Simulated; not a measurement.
The first iterations of a band of BClH2 + H4Si (9 atoms, charge 0, multiplicity 1).

The calculation used an electronic-structure code, RKS PBE0-D4/def2-SVP.

* movable images: 7
* climbing image: yes
* spring: 5.0 eV/Å²
* optimiser: quadratic models (default)
* start path: through a guess of the saddle point
* force threshold: 0.05 eV/Å
* iteration limit: 60
* end points: relaxed

Image 0:

```xyz
9
Properties=species:S:1:pos:R:3
B -0.061 0.474 0.148
Cl 0.387 1.636 1.368
H 0.820 -0.102 -0.439
H -1.226 0.350 -0.127
Si 0.120 -2.723 1.040
H -0.416 -2.954 -0.333
H 1.611 -2.755 1.021
H -0.406 -3.759 1.976
H -0.333 -1.375 1.518
```

Image 8:

```xyz
9
Properties=species:S:1:pos:R:3
B -0.077 -0.468 -0.052
Cl 0.332 0.584 1.910
H 0.789 0.111 -0.668
H -1.214 -0.085 -0.211
Si 0.212 -2.387 0.499
H -0.233 -3.340 -0.570
H 1.633 -2.723 0.841
H -0.595 -2.713 1.731
H -0.352 -0.186 2.693
```

| iteration | highest image above the first end (eV) | largest band force component (eV/Å) |
| --- | --- | --- |
| 1 | 4.847 | 11.376 |
| 2 | 3.147 | 3.952 |
| 3 | 1.936 | 2.178 |
| 4 | 1.726 | 1.448 |
| 5 | 1.709 | 3.206 |

Problem. Does the band converge within its limit, and where does its top end?

Solution. The forces met the threshold. It ended after 17 iterations with the highest image 1.344 eV above the first end. A vibrational analysis at the climbing image gives 2 clearly imaginary modes (490i, 98i cm⁻¹): a point of higher order. A lower path may pass nearby, or the ends, which weren't checked, may share the extra mode. The orbitals stay closed-shell, which can raise the energy where a bond breaks towards radicals; this wasn't checked here.

Run time: 6.1 min on 1 thread of Arm Neoverse V2 (shared host), peak memory 0.14 GiB.
